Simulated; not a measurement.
Surface energy of relaxed, unreconstructed slabs of fcc Pb (J/m²), each level at its own lattice constant:

| face | atoms in the slab | LDA | PBE | PBEsol |
|---|---|---|---|---|
| (100) | 6 | 0.48 | 0.30 | 0.42 |
| (110) | 8 | 0.50 | 0.33 | 0.44 |
| (111) | 6 | 0.41 | 0.26 | ? |

Problem. Estimate the withheld value from the ratio of PBEsol and PBE on the other faces.

Solution. Ratios: (100) 1.400, (110) 1.333; mean 1.367. For the (111) face: 0.26 × 1.367 = 0.36 J/m². The run gives 0.36 J/m².

The lowest value belongs to the (111) face at every level.

Levels without +SOC have no spin–orbit coupling.

The program's density-functional and Hartree–Fock values are scalar-relativistic unless marked +SOC, with PAW data made under PBE.

The program is a code for electronic structure.
